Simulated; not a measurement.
Geometry (Å), basis def2-TZVP:
```xyz
2

F      0.00000     0.00000    -0.09245
H      0.00000     0.00000     0.83208
```

Output of a run of the program:

```
Functional definition: HF
integrals: 0.00 GiB planned
241 factors; their error is unknown
mean field: 0.04 GiB planned
mean field evaluation 1: about -2721.8474 eV, gradient 2.5e1 eV
mean field evaluation 2: about -2722.5122 eV, gradient 1.6e1 eV
mean field evaluation 4: about -2722.7898 eV, gradient 3.6e-1 eV
mean field evaluation 8: about -2722.8513 eV, gradient 1.5e-5 eV
mean field -2722.85131436 eV, -100.0629401878 hartree, gradient 8.6e-6 eV, S^2 0.000000; 0 other end points of the search recorded, 0 dependent functions left out
the calculation of the forces begins
reference -2722.85131436 eV, -100.0629401878 hartree; 5, 5 occupied and 32, 32 virtual orbitals, 241 factors
relax step   1: F+E_penalty+E_count = -2722.85131436 eV  Δ(F+E_penalty+E_count) = +0.000e0 eV  max|allowed force component| = 1.583e0 eV/Å  Δτ_max = 0.0000 Å  (28 SCF iters, accepted)
these checks for a lower state are left out or cut short: starts, cluster_reference, orbital_swaps, neighbouring_geometries, increment
integrals: 0.00 GiB planned
241 factors; their error is unknown
mean field: 0.04 GiB planned
mean field evaluation 16: about -2722.8708 eV, gradient 3.4e-1 eV
mean field -2722.87092547 eV, -100.0636608828 hartree, gradient 6.8e-6 eV, S^2 0.000000; 0 other end points of the search recorded, 0 dependent functions left out
the calculation of the forces begins
reference -2722.87092547 eV, -100.0636608828 hartree; 5, 5 occupied and 32, 32 virtual orbitals, 241 factors
relax step   2: F+E_penalty+E_count = -2722.87092547 eV  Δ(F+E_penalty+E_count) = -1.961e-2 eV  max|allowed force component| = 2.364e-1 eV/Å  Δτ_max = 0.0106 Å  (26 SCF iters, accepted)
these checks for a lower state are left out or cut short: starts, cluster_reference, orbital_swaps, neighbouring_geometries, increment
integrals: 0.00 GiB planned
241 factors; their error is unknown
mean field: 0.04 GiB planned
mean field -2722.87132785 eV, -100.0636756700 hartree, gradient 6.9e-6 eV, S^2 0.000000; 0 other end points of the search recorded, 0 dependent functions left out
the calculation of the forces begins
reference -2722.87132785 eV, -100.0636756700 hartree; 5, 5 occupied and 32, 32 virtual orbitals, 241 factors
relax step   3: F+E_penalty+E_count = -2722.87132785 eV  Δ(F+E_penalty+E_count) = -4.024e-4 eV  max|allowed force component| = 1.503e-2 eV/Å  Δτ_max = 0.0018 Å  (27 SCF iters, accepted)
these checks for a lower state are left out or cut short: starts, cluster_reference, orbital_swaps, neighbouring_geometries, increment
integrals: 0.00 GiB planned
241 factors; their error is unknown
mean field: 0.04 GiB planned
mean field evaluation 32: about -2722.8713 eV, gradient 3.3e-3 eV
mean field -2722.87132871 eV, -100.0636757017 hartree, gradient 6.9e-6 eV, S^2 0.000000; 0 other end points of the search recorded, 0 dependent functions left out
the calculation of the forces begins
reference -2722.87132871 eV, -100.0636757017 hartree; 5, 5 occupied and 32, 32 virtual orbitals, 241 factors
relax step   4: F+E_penalty+E_count = -2722.87132871 eV  Δ(F+E_penalty+E_count) = -8.613e-7 eV  max|allowed force component| = 1.022e-2 eV/Å  Δτ_max = 0.0002 Å  (27 SCF iters, accepted)
these checks for a lower state are left out or cut short: starts, cluster_reference, orbital_swaps, neighbouring_geometries, increment
integrals: 0.00 GiB planned
241 factors; their error is unknown
mean field: 0.04 GiB planned
mean field -2722.87132946 eV, -100.0636757290 hartree, gradient 6.9e-6 eV, S^2 0.000000; 0 other end points of the search recorded, 0 dependent functions left out
the calculation of the forces begins
reference -2722.87132946 eV, -100.0636757290 hartree; 5, 5 occupied and 32, 32 virtual orbitals, 241 factors
relax step   5: F+E_penalty+E_count = -2722.87132946 eV  Δ(F+E_penalty+E_count) = -7.437e-7 eV  max|allowed force component| = 3.301e-6 eV/Å  Δτ_max = 0.0001 Å  (27 SCF iters, accepted)
integrals: 0.00 GiB planned
241 factors; their error is unknown
mean field: 0.04 GiB planned
mean field -2722.87132946 eV, -100.0636757290 hartree, gradient 6.9e-6 eV, S^2 0.000000; 1 other end points of the search recorded, 0 dependent functions left out
the calculation of the forces begins
reference -2722.87132946 eV, -100.0636757290 hartree; 5, 5 occupied and 32, 32 virtual orbitals, 241 factors
Total energy: -2722.87132946 eV, -100.0636757290 hartree
Atom 0 at    -0.000000    -0.000000    -0.080171 Å, force     0.000000    -0.000000     0.000003 eV/Å
Atom 1 at     0.000000     0.000000     0.819801 Å, force    -0.000000     0.000000    -0.000003 eV/Å
Dipole moment:     0.000000     0.000000     0.412961 e Å
```

### Question
Write an input that produces this run.

### Answer
One answer among several that fit: 
Input:
```yaml
crystal:
  periodic: [false, false, false]
  atoms:
    - {symbol: F, position_ang: [-0.00000000, -0.00000000, -0.09245367]}
    - {symbol: H, position_ang: [0.00000000, 0.00000000, 0.83208299]}
basis:
  gaussian:
    orbitals: def2-TZVP
hamiltonian:
  xc: {name: HF}
relax: {f_tol: 0.003, max_steps: 100}
```
